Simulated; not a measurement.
Input for the program: R-PBE/def2-TZVPPD on C2H4 (SMILES C=C) with ghost functions, monomers drawn apart or pushed together. Files ending in .json are basis or fitting sets from the Basis Set Exchange.

Input:
```yaml
crystal:
  periodic: [false, false, false]
  atoms:
    - {symbol: C, position_ang: [0.30262608, 0.59873245, 4.25691821]}
    - {symbol: C, position_ang: [-0.09176956, -0.66875528, 4.24236485]}
    - {symbol: H, position_ang: [1.13329133, 0.93002660, 4.86911547]}
    - {symbol: H, position_ang: [-0.20506329, 1.35012588, 3.66332714]}
    - {symbol: H, position_ang: [-0.93185995, -0.98719575, 3.63613284]}
    - {symbol: H, position_ang: [0.40100558, -1.42543051, 4.84167054]}
basis:
  gaussian:
    orbitals: def2-TZVPPD.json
    ghost_atoms:
      - {symbol: B, position_ang: [-0.92882853, 0.28962972, 0.29840841]}
      - {symbol: N, position_ang: [0.63215898, -0.16702462, 0.57007700]}
      - {symbol: H, position_ang: [-1.04449881, 1.36596360, 0.83879062]}
      - {symbol: H, position_ang: [-1.60656678, -0.57363610, 0.80756020]}
      - {symbol: H, position_ang: [-1.04869126, 0.34361681, -0.90279062]}
      - {symbol: H, position_ang: [1.28372321, 0.50425037, 0.17446295]}
      - {symbol: H, position_ang: [0.82645800, -1.07243659, 0.15280837]}
      - {symbol: H, position_ang: [0.81249708, -0.23273552, 1.57231514]}
hamiltonian:
  xc: {name: PBE}
scf: {lower_state_search: off}
```

The log:

```
WARN dft: RAYON_NUM_THREADS=1 ignored (pool sized by the plan → 1); use --threads N
Functional definition: PBE
these checks for a lower state are left out or cut short: stability, starts, cluster_reference, orbital_swaps, neighbouring_geometries, increment
integrals: 0.21 GiB planned
1214 factors; their error is unknown
mean field: 1.81 GiB planned
mean field evaluation 1: about -2128.2334 eV, gradient 5.7e1 eV
mean field evaluation 2: about -2116.6789 eV, gradient 8.3e1 eV
mean field evaluation 4: about -2136.1676 eV, gradient 9.0e-1 eV
mean field evaluation 8: about -2136.1452 eV, gradient 5.2e-1 eV
mean field evaluation 16: about -2136.1455 eV, gradient 1.8e-6 eV
mean field -2136.14552176 eV, -78.5018999934 hartree, gradient 1.8e-6 eV, S^2 0.000000; 0 other end points of the search recorded, 0 dependent functions left out
reference -2136.14556242 eV, -78.5019014873 hartree; 8, 8 occupied and 310, 310 virtual orbitals, 1214 factors
Total energy: -2136.14556242 eV, -78.5019014873 hartree
Checks for a lower state left out: stability, starts, cluster_reference, orbital_swaps, neighbouring_geometries, increment
```

Self-consistency was reached.

Cost: roughly 6 core-seconds.
